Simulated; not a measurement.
Anti-La2O3-type Mg3Sb2 was calculated with r²SCAN (PAW).

Settings: plane-wave cutoff 600 eV, 12×12×6 k mesh (along the axes of the cell as run), scalar-relativistic PAW data made under PBE.

Cell (relaxed at this level):

```
CELL_PARAMETERS angstrom
      4.56699     0.00000     0.00000
     -2.28349     3.95513     0.00000
      0.00000     0.00000     7.24658
ATOMIC_POSITIONS crystal
  Mg 0.00000 0.00000 0.00000
  Mg 0.33333 0.66667 0.63357
  Mg 0.66667 0.33333 0.36643
  Sb 0.33333 0.66667 0.22875
  Sb 0.66667 0.33333 0.77125
```

**Question.** Predict the elastic constant C66, Poisson ratio, elastic constant C33, elastic constant C12, elastic constant C13, elastic constant C11 and elastic constant C44.

**Answer.** 
- elastic constant C66: 20.9 GPa
- Poisson ratio: 0.317
- elastic constant C33: 86.3 GPa
- elastic constant C12: 39.9 GPa
- elastic constant C13: 21.4 GPa
- elastic constant C11: 81.8 GPa
- elastic constant C44: 16.0 GPa

Elastic constants are with the ions relaxed.

Spin–orbit coupling is not included.

The computed numbers hold no vibrational or temperature effects.

Cost on a shared machine: roughly 50 core-minutes.

The program is a code for electronic structure.
